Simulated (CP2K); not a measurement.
# MP2/cc-pVTZ run of MgCl2 (SMILES [Cl][Mg][Cl])

Aim: the energy change on altering one bond length of MgCl2 at MP2/cc-pVTZ, from 2 runs. 

The results are computed with CP2K 2026.2.

1 further run of the same task is left out (set aside as unsound or not needed).

### Step 1. The system as given

MgCl2 has 3 atoms, charge 0, and is taken as a singlet. SMILES: `[Cl][Mg][Cl]`. The coordinates come from a PBE0-D4/def2-TZVP relaxation.

Bond lengths: Cl1–Mg2 2.169 Å, Mg2–Cl3 2.169 Å. Angles: Cl1–Mg2–Cl3 179.9°.

### Step 2. A single-point energy at MP2/cc-pVTZ

molecule.xyz

```xyz
3

Cl     0.464200     2.042800     0.469200
Mg    -0.005100    -0.021200    -0.004700
Cl    -0.470100    -2.086400    -0.477600
```

job.inp

```
&GLOBAL
 PROJECT_NAME job
 RUN_TYPE ENERGY
 PRINT_LEVEL MEDIUM
&END GLOBAL
&FORCE_EVAL
 METHOD QS
 &DFT
  BASIS_SET_FILE_NAME ./cc_pvtz.basis
  POTENTIAL_FILE_NAME POTENTIAL
  CHARGE 0
  MULTIPLICITY 1
  ! Quickstep
  &QS
   METHOD GAPW
   EPS_DEFAULT 1.0E-10
  &END QS
  &MGRID
   CUTOFF 280
   REL_CUTOFF 50
   NGRIDS 4
  &END MGRID
  ! no periodic images
  &POISSON
   PERIODIC NONE
   POISSON_SOLVER MULTIPOLE
  &END POISSON
  &SCF
   SCF_GUESS ATOMIC
   EPS_SCF 1.0E-07
   MAX_SCF 100
   ADDED_MOS 5
   &DIAGONALIZATION
    ALGORITHM STANDARD
   &END DIAGONALIZATION
   &MIXING
    METHOD DIRECT_P_MIXING
    ALPHA 0.4
   &END MIXING
  &END SCF
  &XC
   &XC_FUNCTIONAL NONE
   &END XC_FUNCTIONAL
   &HF
    FRACTION 1
    &SCREENING
     EPS_SCHWARZ 1.0E-10
     SCREEN_ON_INITIAL_P F
    &END SCREENING
    &INTERACTION_POTENTIAL
     POTENTIAL_TYPE COULOMB
    &END INTERACTION_POTENTIAL
    &MEMORY
     MAX_MEMORY 1050
    &END MEMORY
   &END HF
   ! correlation from orbitals
   &WF_CORRELATION
    &MP2
     METHOD DIRECT_CANONICAL
    &END MP2
    MEMORY 900
   &END WF_CORRELATION
  &END XC
  &PRINT
   &MOMENTS
    PERIODIC F
    REFERENCE COM
    MAX_MOMENT 1
   &END MOMENTS
   &MO ON
    ENERGIES T
    OCCUPATION_NUMBERS T
    NDIGITS 6
    &EACH
     QS_SCF 0
    &END EACH
    ADD_LAST NUMERIC
   &END MO
   &LOWDIN ON
   &END LOWDIN
   &HIRSHFELD OFF
   &END HIRSHFELD
   &MO_MOLDEN ON
    NDIGITS 8
   &END MO_MOLDEN
  &END PRINT
 &END DFT
 &SUBSYS
  ! vacuum box
  &CELL
   ABC [angstrom] 10.3 13.5 10.3
   PERIODIC NONE
  &END CELL
  &TOPOLOGY
   COORD_FILE_NAME molecule.xyz
   COORD_FILE_FORMAT XYZ
   &CENTER_COORDINATES
   &END CENTER_COORDINATES
  &END TOPOLOGY
  &KIND Cl
   BASIS_SET cc-pVTZ
   POTENTIAL ALL
   LEBEDEV_GRID 194
   RADIAL_GRID 100
  &END KIND
  &KIND Mg
   BASIS_SET cc-pVTZ
   POTENTIAL ALL
   LEBEDEV_GRID 194
   RADIAL_GRID 100
  &END KIND
 &END SUBSYS
&END FORCE_EVAL
```

Run with:

```bash
$ OMP_NUM_THREADS=1 cp2k.psmp job.inp > job.out
```

Output:

```text
CP2K| version string:                                       CP2K version 2026.2
[...]
 GLOBAL| Method name                                                        CP2K
[...]
 GLOBAL| Run type                                                         ENERGY
[...]
 DFT| Spin restricted Kohn-Sham (RKS) calculation                            RKS
 DFT| Multiplicity                                                             1
[...]
 DFT| Charge                                                                   0
[...]
 QS| Method:                                                                GAPW
[...]
 QS| Density cutoff [a.u.]:                                                140.0
[...]
 QS| Relative density cutoff [a.u.]:                                        25.0
[...]
                             - Atoms:                                          3
[...]
                             - Spherical basis functions:                    102
[...]
 Number of electrons:                                                         46
[...]
     1 P_Mix/Diag. 0.40E+00   59.7     1.31043146     -1118.7796423203 -1.12E+03
[...]
    20 DIIS/Diag.  0.18E-07    0.5     0.00000003     -1118.8251386316  6.82E-13
  *** SCF run converged in    20 steps ***
[...]
  Overlap energy of the core charge distribution:               0.00000000000000
  Self energy of the core charge distribution:               -590.25057261171469
  Core Hamiltonian energy:                                   -552.37413063586075
  Hartree energy:                                              81.95355769764913
  Exchange-correlation energy:                                  0.00000000000000
  Hartree-Fock Exchange energy:                               -71.34001368946690
[...]
                     Mulliken Population Analysis
 #  Atom  Element  Kind  Atomic population                           Net charge
       1     Cl       1         17.412901                             -0.412901
       2     Mg       2         11.174206                              0.825794
       3     Cl       1         17.412893                             -0.412893
 # Total charge                             46.000000                 -0.000000
[...]
  Dipole moment [Debye]
    X= -0.1190108E-01 Y=  0.3278261E-02 Z= -0.2768001E-02  Total=      0.0126509
[...]
 ENERGY| Total FORCE_EVAL ( QS ) energy [hartree]          -1119.320684738519731
[...]
```

Run time: 2.3 min. Hardware: 1 thread of Arm Neoverse V1, shared host; peak memory 0.74 GiB.

### Step 3. The distorted shape at the same level

gas.inp

```
&GLOBAL
   PROJECT gas
   RUN_TYPE ENERGY
   PRINT_LEVEL MEDIUM
&END GLOBAL
&FORCE_EVAL
   METHOD QS
   &DFT
      BASIS_SET_FILE_NAME ./cc_pvtz.basis
      POTENTIAL_FILE_NAME POTENTIAL
      # Quickstep
      &QS
         METHOD GAPW
         EPS_DEFAULT 1.0E-10
      &END QS
      &MGRID
         CUTOFF 280
         REL_CUTOFF 50
         NGRIDS 4
      &END MGRID
      # cluster boundary conditions
      &POISSON
         PERIODIC NONE
         POISSON_SOLVER MULTIPOLE
      &END POISSON
      &SCF
         SCF_GUESS ATOMIC
         EPS_SCF 1.0E-07
         MAX_SCF 100
         ADDED_MOS 10
         &DIAGONALIZATION
            ALGORITHM STANDARD
         &END DIAGONALIZATION
         &MIXING
            METHOD DIRECT_P_MIXING
            ALPHA 0.4
         &END MIXING
      &END SCF
      &XC
         &XC_FUNCTIONAL NONE
         &END XC_FUNCTIONAL
         &HF
            FRACTION 1
            &SCREENING
               EPS_SCHWARZ 1.0E-10
            &END SCREENING
            &MEMORY
               MAX_MEMORY 1050
            &END MEMORY
         &END HF
         # correlation from orbitals
         &WF_CORRELATION
            &MP2
               METHOD DIRECT_CANONICAL
            &END MP2
            MEMORY 900
         &END WF_CORRELATION
      &END XC
      # extra output
      &PRINT
         &MOMENTS
            PERIODIC F
            REFERENCE COM
            MAX_MOMENT 1
         &END MOMENTS
         &MO ON
            ENERGIES T
            OCCUPATION_NUMBERS T
            NDIGITS 6
            &EACH
               QS_SCF 0
            &END EACH
            ADD_LAST NUMERIC
         &END MO
         &LOWDIN ON
         &END LOWDIN
         &HIRSHFELD OFF
         &END HIRSHFELD
      &END PRINT
   &END DFT
   # structure
   &SUBSYS
      # box in angstrom
      &CELL
         ABC 10.4 13.8 10.4
         PERIODIC NONE
      &END CELL
      &COORD
         Cl     0.533941     2.352539     0.540126
         Mg     0.064641     0.288539     0.066226
         Cl    -0.470100    -2.086400    -0.477600
      &END COORD
      &TOPOLOGY
         &CENTER_COORDINATES
         &END CENTER_COORDINATES
      &END TOPOLOGY
      &KIND Cl
         BASIS_SET cc-pVTZ
         POTENTIAL ALL
         LEBEDEV_GRID 194
         RADIAL_GRID 100
      &END KIND
      &KIND Mg
         BASIS_SET cc-pVTZ
         POTENTIAL ALL
         LEBEDEV_GRID 194
         RADIAL_GRID 100
      &END KIND
   &END SUBSYS
&END FORCE_EVAL
```

Run with:

```bash
$ OMP_NUM_THREADS=1 cp2k.psmp -i gas.inp > gas.out 2>&1
```

Output:

```text
CP2K| version string:                                       CP2K version 2026.2
[...]
 GLOBAL| Method name                                                        CP2K
[...]
 GLOBAL| Run type                                                         ENERGY
[...]
 DFT| Spin restricted Kohn-Sham (RKS) calculation                            RKS
 DFT| Multiplicity                                                             1
[...]
 DFT| Charge                                                                   0
[...]
 QS| Method:                                                                GAPW
[...]
 QS| Density cutoff [a.u.]:                                                140.0
[...]
 QS| Relative density cutoff [a.u.]:                                        25.0
[...]
                             - Atoms:                                          3
[...]
                             - Spherical basis functions:                    102
[...]
 Number of electrons:                                                         46
[...]
     1 P_Mix/Diag. 0.40E+00   57.0     1.35548237     -1118.6358024491 -1.12E+03
[...]
    19 DIIS/Diag.  0.24E-07    0.5     0.00000002     -1118.8083823635 -1.14E-12
  *** SCF run converged in    19 steps ***
[...]
  Overlap energy of the core charge distribution:               0.00000000000000
  Self energy of the core charge distribution:               -590.25057261171469
  Core Hamiltonian energy:                                   -552.53959048268553
  Hartree energy:                                              82.09791668229815
  Exchange-correlation energy:                                  0.00000000000000
  Hartree-Fock Exchange energy:                               -71.28668353334420
[...]
                     Mulliken Population Analysis
 #  Atom  Element  Kind  Atomic population                           Net charge
       1     Cl       1         17.392109                             -0.392109
       2     Mg       2         11.088944                              0.911056
       3     Cl       1         17.518947                             -0.518947
 # Total charge                             46.000000                 -0.000000
[...]
  Dipole moment [Debye]
    X=  0.3120114E+00 Y=  0.1428285E+01 Z=  0.3264953E+00  Total=      1.4979811
[...]
 ENERGY| Total FORCE_EVAL ( QS ) energy [hartree]          -1119.302355299895680
[...]
```

It took 2.2 min on 1 thread of Arm Neoverse V1, shared host; peak memory 0.77 GiB.

### Step 4. Summary of results

At MP2/cc-pVTZ:

| quantity | value |
| --- | --- |
| first shape: total energy | -1119.32068 Eh |
| first shape: dipole moment (of the density that the program reports) | 0.01 D |
| first shape: HOMO energy (Hartree–Fock orbitals) | -12.20 eV |
| first shape: LUMO energy (Hartree–Fock orbitals) | 0.56 eV |
| first shape: HOMO–LUMO gap (Hartree–Fock orbitals) | 12.76 eV |
| first shape: correlation energy | -495.5 mEh |
| distorted shape: total energy | -1119.30236 Eh |
| distorted shape: dipole moment (of the density that the program reports) | 1.50 D |
| distorted shape: HOMO energy (Hartree–Fock orbitals) | -11.55 eV |
| distorted shape: LUMO energy (Hartree–Fock orbitals) | 0.10 eV |
| distorted shape: HOMO–LUMO gap (Hartree–Fock orbitals) | 11.64 eV |
| distorted shape: correlation energy | -494.0 mEh |
| energy change with the Mg2–Cl3 bond stretched from 2.169 to 2.494 Å | 0.499 eV |

In words: With the Mg2–Cl3 bond stretched from 2.169 to 2.494 Å the energy rises by 0.50 eV (11.5 kcal/mol). The first shape isn't relaxed at this level, so the change isn't measured from a minimum.
